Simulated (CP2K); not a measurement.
# C5H10 (3-methyl-1-butene): PBE/def2-SVP, part 2 of 2

CP2K 2026.2. Earlier steps stand in the parts before.

**3. The distorted shape**

The input, mol.inp:

```
&GLOBAL
    PROJECT mol
    RUN_TYPE ENERGY
    PRINT_LEVEL MEDIUM
&END

&FORCE_EVAL
    METHOD Quickstep
    &DFT
        BASIS_SET_FILE_NAME ./def2_svp.basis
        POTENTIAL_FILE_NAME POTENTIAL
        CHARGE 0
        MULTIPLICITY 1
        # Quickstep
        &QS
            METHOD GAPW
            EPS_DEFAULT 1.0E-10
        &END
        # real-space grids
        &MGRID
            CUTOFF 280
            REL_CUTOFF 50
            NGRIDS 4
        &END
        # no periodic images
        &POISSON
            PERIODIC NONE
            POISSON_SOLVER MULTIPOLE
        &END
        # self-consistent field
        &SCF
            SCF_GUESS ATOMIC
            EPS_SCF 1.0E-07
            MAX_SCF 80
            ADDED_MOS 10
            &DIAGONALIZATION
                ALGORITHM STANDARD
            &END
            &MIXING
                METHOD PULAY_MIXING
                ALPHA 0.2
                NBUFFER 4
            &END
        &END
        # functional
        &XC
            &XC_FUNCTIONAL
                &GGA_X_PBE
                &END
                &GGA_C_PBE
                &END
            &END
        &END
        &PRINT
            &MOMENTS
                PERIODIC F
                REFERENCE COM
                MAX_MOMENT 1
            &END
            &MO ON
                ENERGIES T
                OCCUPATION_NUMBERS T
                NDIGITS 6
                &EACH
                    QS_SCF 0
                &END
                ADD_LAST NUMERIC
            &END
            &LOWDIN ON
            &END
            &HIRSHFELD OFF
            &END
        &END
    &END
    &SUBSYS
        # vacuum box
        &CELL
            ABC [angstrom] 11.2 12.3 10.6
            PERIODIC NONE
        &END
        &COORD
            SCALED T
            C    0.37813201   0.59956337   0.59972594
            C    0.47636415   0.53946581   0.59702783
            C    0.57656058   0.54694549   0.50371651
            C    0.61156442   0.34824150   0.39060425
            C    0.56045344   0.63599427   0.40599953
            H    0.31039094   0.58689671   0.67123538
            H    0.36132844   0.66340077   0.53144292
            H    0.48739094   0.47647394   0.66832972
            H    0.65766772   0.56523004   0.55822594
            H    0.62536799   0.28418459   0.46053821
            H    0.68960906   0.35009516   0.32876462
            H    0.53387692   0.32594882   0.33372689
            H    0.55054272   0.71581541   0.44992406
            H    0.48138201   0.62100240   0.34798066
            H    0.63760522   0.63925443   0.34308443
        &END
        &KIND C
            BASIS_SET def2-SVP
            POTENTIAL ALL
            LEBEDEV_GRID 194
            RADIAL_GRID 100
        &END
        &KIND H
            BASIS_SET def2-SVP
            POTENTIAL ALL
            LEBEDEV_GRID 194
            RADIAL_GRID 100
        &END
    &END
&END
```

Run with:

```sh
$ OMP_NUM_THREADS=1 cp2k.psmp -i mol.inp > mol.out 2>&1
```

The log of the run:

```text
CP2K| version string:                                       CP2K version 2026.2
 CP2K| Input file name                                                   mol.inp

 GLOBAL| Basis set file name                                    ./def2_svp.basis
 GLOBAL| Potential file name                                           POTENTIAL
 GLOBAL| Coordinate file name                                      __STD_INPUT__
 GLOBAL| Method name                                                        CP2K
 GLOBAL| Project name                                                        mol
 GLOBAL| Run type                                                         ENERGY
 GLOBAL| FFT library                                                       FFTW3
 GLOBAL| Diagonalization library                                       ScaLAPACK
 GLOBAL| Global print level                                               MEDIUM
 GLOBAL| Total number of message passing processes                             1
 GLOBAL| Number of threads for this process                                    1
 GLOBAL| CPU model name            Intel(R) Xeon(R) Platinum 8375C CPU @ 2.90GHz

 CELL| Volume [angstrom^3]:                                          1460.256000
 CELL| Vector a [angstrom]:      11.200     0.000     0.000   |a| =    11.200000
 CELL| Vector b [angstrom]:       0.000    12.300     0.000   |b| =    12.300000
 CELL| Vector c [angstrom]:       0.000     0.000    10.600   |c| =    10.600000
 CELL| Angle (b,c), alpha [degree]:                                    90.000000
 CELL| Angle (a,c), beta  [degree]:                                    90.000000
 CELL| Angle (a,b), gamma [degree]:                                    90.000000
 CELL| Numerically orthorhombic:                                             YES
 CELL| Periodicity                                                          NONE

 GENERATE|  Preliminary Number of Bonds generated:                             0
 GENERATE|  Achieved consistency in connectivity generation.

 PW_GRID| Information for grid number                                          1
 PW_GRID| Cutoff [a.u.]                                                     21.0
 PW_GRID| spherical cutoff:                                                   NO
 PW_GRID|   Bounds   1              0      49                Points:          50
 PW_GRID|   Bounds   2              0      49                Points:          50
 PW_GRID|   Bounds   3              0      49                Points:          50
 PW_GRID| Volume element (a.u.^3)  0.7883E-01     Volume (a.u.^3)      9854.2961
 PW_GRID| Grid span                                                    HALFSPACE

 DFT| Spin restricted Kohn-Sham (RKS) calculation                            RKS
 DFT| Multiplicity                                                             1
 DFT| Number of spin states                                                    1
 DFT| Charge                                                                   0
 DFT| Self-interaction correction (SIC)                                       NO
 DFT| Cutoffs: density                                              1.000000E-10
 DFT|          gradient                                             1.000000E-10
 DFT|          tau                                                  1.000000E-10
 DFT|          cutoff_smoothing_range                               0.000000E+00
 DFT| XC density smoothing                                                  NONE
 DFT| XC derivatives                                                          PW

 FUNCTIONAL| GGA_X_PBE:
 FUNCTIONAL| {scale=1.000, spin-unpolarized}
 FUNCTIONAL| GGA_C_PBE:
 FUNCTIONAL| {scale=1.000, spin-unpolarized}

 QS| Method:                                                                GAPW
 QS| Density plane wave grid type                        NON-SPHERICAL FULLSPACE
 QS| Number of grid levels:                                                    4
 QS| Density cutoff [a.u.]:                                                140.0
 QS| Multi grid cutoff [a.u.]: 1) grid level                               140.0
 QS|                           2) grid level                                46.7
 QS|                           3) grid level                                15.6
 QS|                           4) grid level                                 5.2
 QS| Grid level progression factor:                                          3.0
 QS| Relative density cutoff [a.u.]:                                        25.0
 QS| Interaction thresholds: eps_pgf_orb:                                1.0E-05
 QS|                         eps_filter_matrix:                          0.0E+00
 QS|                         eps_core_charge:                            1.0E-12
 QS|                         eps_rho_gspace:                             1.0E-10
 QS|                         eps_rho_rspace:                             1.0E-10
 QS|                         eps_gvg_rspace:                             1.0E-05
 QS|                         eps_ppl:                                    1.0E-02
 QS|                         eps_ppnl:                                   1.0E-07
 QS| GAPW|      One center basis from orbital basis primitives
 QS| GAPW|                   eps_fit:                                    1.0E-04
 QS| GAPW|                   eps_iso:                                    1.0E-12
 QS| GAPW|                   eps_svd:                                    1.0E-08
 QS| GAPW|                   eps_cpc:                                    1.0E-10
 QS| GAPW|   atom-r-grid: quadrature:                                     GC_LOG
 QS| GAPW|      atom-s-grid:  max l :                                          4
[... 147 lines left out ...]
  Step     Update method      Time    Convergence         Total energy    Change
[... 1 line left out ...]
  Decoupling Energy:                                               0.0000031355
[... 1 line left out ...]
  Decoupling Energy:                                              -0.0012836389
[... 1 line left out ...]
  Decoupling Energy:                                              -0.0002988887
[... 1 line left out ...]
  Decoupling Energy:                                              -0.0000662734
[... 1 line left out ...]
  Decoupling Energy:                                              -0.0000962431
[... 1 line left out ...]
  Decoupling Energy:                                               0.0000278402
[... 1 line left out ...]
  Decoupling Energy:                                               0.0000170106
[... 1 line left out ...]
  Decoupling Energy:                                               0.0000067875
[... 1 line left out ...]
  Decoupling Energy:                                               0.0000073205
[... 1 line left out ...]
  Decoupling Energy:                                               0.0000066853
[... 1 line left out ...]
  Decoupling Energy:                                               0.0000067434
[... 1 line left out ...]
  Decoupling Energy:                                               0.0000070084
[... 1 line left out ...]
  Decoupling Energy:                                               0.0000069583
[... 1 line left out ...]
  Decoupling Energy:                                               0.0000070313
[... 1 line left out ...]
  Decoupling Energy:                                               0.0000070238
[... 1 line left out ...]
  Decoupling Energy:                                               0.0000071928
[... 1 line left out ...]
  Decoupling Energy:                                               0.0000071114
[... 1 line left out ...]
  Decoupling Energy:                                               0.0000070882
[... 1 line left out ...]
  Decoupling Energy:                                               0.0000071563
[... 1 line left out ...]
  Decoupling Energy:                                               0.0000070921
[... 1 line left out ...]
  Decoupling Energy:                                               0.0000070956
[... 1 line left out ...]
  Decoupling Energy:                                               0.0000070919
[... 1 line left out ...]
  Decoupling Energy:                                               0.0000070882
[... 1 line left out ...]
  Decoupling Energy:                                               0.0000070880
[... 1 line left out ...]
  Decoupling Energy:                                               0.0000070808
[... 1 line left out ...]
  Decoupling Energy:                                               0.0000070833
[... 1 line left out ...]
  Decoupling Energy:                                               0.0000070800
[... 1 line left out ...]
  Decoupling Energy:                                               0.0000070774
[... 1 line left out ...]
  Decoupling Energy:                                               0.0000070775
[... 1 line left out ...]
  Decoupling Energy:                                               0.0000070767
[... 1 line left out ...]
  Decoupling Energy:                                               0.0000070753
[... 1 line left out ...]
  Decoupling Energy:                                               0.0000070749
[... 1 line left out ...]
  Decoupling Energy:                                               0.0000070741
[... 1 line left out ...]
  Decoupling Energy:                                               0.0000070735
[... 1 line left out ...]
  Decoupling Energy:                                               0.0000070731
[... 1 line left out ...]
  Decoupling Energy:                                               0.0000070734
[... 1 line left out ...]
  Decoupling Energy:                                               0.0000070727
    37 Pulay/Diag. 0.20E+00    3.0     0.00000067      -195.9652364005  1.28E-07
  Decoupling Energy:                                               0.0000070727
    38 Pulay/Diag. 0.20E+00    3.0     0.00000040      -195.9652371157 -7.15E-07
  Decoupling Energy:                                               0.0000070723
    39 Pulay/Diag. 0.20E+00    3.1     0.00000027      -195.9652373374 -2.22E-07
  Decoupling Energy:                                               0.0000070721
    40 Pulay/Diag. 0.20E+00    3.3     0.00000028      -195.9652378819 -5.44E-07
  Decoupling Energy:                                               0.0000070721
    41 Pulay/Diag. 0.20E+00    3.1     0.00000043      -195.9652380685 -1.87E-07
  Decoupling Energy:                                               0.0000070720
    42 Pulay/Diag. 0.20E+00    3.1     0.00000033      -195.9652381945 -1.26E-07
  Decoupling Energy:                                               0.0000070719
    43 Pulay/Diag. 0.20E+00    2.7     0.00000020      -195.9652383424 -1.48E-07
  Decoupling Energy:                                               0.0000070719
    44 Pulay/Diag. 0.20E+00    2.5     0.00000011      -195.9652384554 -1.13E-07
  Decoupling Energy:                                               0.0000070718
    45 Pulay/Diag. 0.20E+00    2.4     0.00000007      -195.9652385228 -6.73E-08

  *** SCF run converged in    45 steps ***

  Electronic density on regular grids:        -31.6624514173        8.3375485827
  Core density on regular grids:               40.0000000000        0.0000000000
  Hard and soft densities (Lebedev):          -75.9709786482      -67.6334302996
  Total Rho_soft + Rho1_hard - Rho1_soft      -39.9999997659
  Total charge density (r-space):               0.0000002341
  Total Rho_soft + Rho0_soft (g-space):         0.0000001252

  Overlap energy of the core charge distribution:               0.00001416224401
  Self energy of the core charge distribution:               -159.66847268394997
  Core Hamiltonian energy:                                    -31.81946906751608
  Hartree energy:                                              65.43701603976511
  Exchange-correlation energy:                                -13.48509016096887

  GAPW| Exc from hard and soft atomic rho1:                   -16.84455949869737
  GAPW| local Eh = 1 center integrals:                        -39.58467731365341

  Total energy:                                              -195.96523852277659

 MO| EIGENVALUES AND OCCUPATION NUMBERS
 MO|
 MO|  Index      Eigenvalue [a.u.]        Eigenvalue [eV]             Occupation
 MO|      1              -9.934766            -270.338734               2.000000
 MO|      2              -9.907537            -269.597792               2.000000
 MO|      3              -9.900492            -269.406089               2.000000
[... 26 lines of this table left out ...]
 MO|     30               0.133624               3.636093               0.000000
 MO| Sum:                                                              40.000000
 MO| E(Fermi):           -0.194626 a.u.         -5.296054 eV
 MO| Band gap:            0.081880 a.u.          2.228055 eV

 !-----------------------------------------------------------------------------!
                     Mulliken Population Analysis

 #  Atom  Element  Kind  Atomic population                           Net charge
       1     C        1          6.026438                             -0.026438
       2     C        1          6.090370                             -0.090370
       3     C        1          5.994955                              0.005045
[... 11 lines of this table left out ...]
      15     H        2          0.966804                              0.033196
 # Total charge                             40.000000                  0.000000

 !-----------------------------------------------------------------------------!

 LOWDIN POPULATION ANALYSIS

 #  Atom  Element  Kind  Atomic population                           Net charge
       1     C        1          6.054535                             -0.054535
       2     C        1          6.040957                             -0.040957
       3     C        1          5.993381                              0.006619
[... 11 lines of this table left out ...]
      15     H        2          0.965361                              0.034639
 # Total charge                             40.000000                  0.000000

 ELECTRIC/MAGNETIC MOMENTS
  Reference Point [Bohr]             11.05802276     12.37562378      9.91720359
  Charges
    Electronic=    -40.00000000    Core=    40.00000000    Total=     0.00000000
  Dipoles are based on the traditional operator.
  Dipole moment [Debye]
    X= -0.3169290E-01 Y=  0.5256497E+00 Z=  0.7513633E-01  Total=      0.5319375

 ENERGY| Total FORCE_EVAL ( QS ) energy [hartree]           -195.965238522776588

 MEMORY| Estimated peak process memory [MiB]                                1069

 -------------------------------------------------------------------------------
 ----                             MULTIGRID INFO                            ----
 -------------------------------------------------------------------------------
 count for grid        1:           1945          cutoff [a.u.]          140.00
 count for grid        2:           1196          cutoff [a.u.]           46.67
 count for grid        3:            631          cutoff [a.u.]           15.56
 count for grid        4:             12          cutoff [a.u.]            5.19
 total gridlevel count  :           3784

 -------------------------------------------------------------------------------
 -                                                                             -
 -                                T I M I N G                                  -
 -                                                                             -
 -------------------------------------------------------------------------------
 SUBROUTINE                       CALLS  ASD         SELF TIME        TOTAL TIME
                                MAXIMUM       AVERAGE  MAXIMUM  AVERAGE  MAXIMUM
 CP2K                                 1  1.0    0.040    0.040  119.431  119.431
 qs_energies                          1  2.0    0.000    0.000  118.820  118.820
 scf_env_do_scf                       1  3.0    0.000    0.000  118.177  118.177
 scf_env_do_scf_inner_loop           45  4.0    0.005    0.005  118.177  118.177
 qs_ks_update_qs_env                 45  5.0    0.001    0.001   98.814   98.814
 rebuild_ks_matrix                   45  6.0    0.000    0.000   98.807   98.807
 qs_ks_build_kohn_sham_matrix        45  7.0    0.011    0.011   98.807   98.807
 qs_vxc_create                       45  8.0    0.002    0.002   49.331   49.331
 xc_vxc_pw_create                    45  9.0    0.847    0.847   49.329   49.329
 fft_wrap_pw1pw2                    859 10.1    0.024    0.024   43.018   43.018
 fft_wrap_pw1pw2_140                586 11.4    1.020    1.020   41.767   41.767
 xc_rho_set_and_dset_create          45 10.0    0.636    0.636   31.311   31.311
 calculate_vxc_atom                  45  8.0    3.557    3.557   27.582   27.582
 xc_functional_eval                2790 10.0    0.029    0.029   26.254   26.254
 libxc_lda_eval                    2790 11.0   26.185   26.185   26.224   26.224
 -------------------------------------------------------------------------------

 -------------------------------------------------------------------------------
```

It took 2 min on 1 thread of Intel Xeon Platinum 8375C at 2.90GHz (Ice Lake), shared host; peak memory 1 GiB.

**4. Summary of results**

The summary covers parts 1 to 2.

At PBE/def2-SVP:

| quantity | value |
| --- | --- |
| first shape: total energy | -196.10012 Eh |
| first shape: dipole moment | 0.45 D |
| first shape: HOMO energy | -6.13 eV |
| first shape: LUMO energy | -0.37 eV |
| first shape: HOMO–LUMO gap | 5.75 eV |
| distorted shape: total energy | -195.96524 Eh |
| distorted shape: dipole moment | 0.53 D |
| distorted shape: HOMO energy | -5.30 eV |
| distorted shape: LUMO energy | -3.07 eV |
| distorted shape: HOMO–LUMO gap | 2.23 eV |
| energy change with the C3–C4 bond stretched from 1.528 to 2.750 Å | 3.670 eV |

**Reading.** One bond (distorted shape) is far stretched, which a spin-restricted single reference describes badly; a broken-symmetry solution may lie lower. With the C3–C4 bond stretched from 1.528 to 2.750 Å the energy rises by 3.67 eV (354 kJ/mol). The first shape isn't relaxed at this level, so the change isn't measured from a minimum. A restricted reference can't describe the breaking bond well at this length.
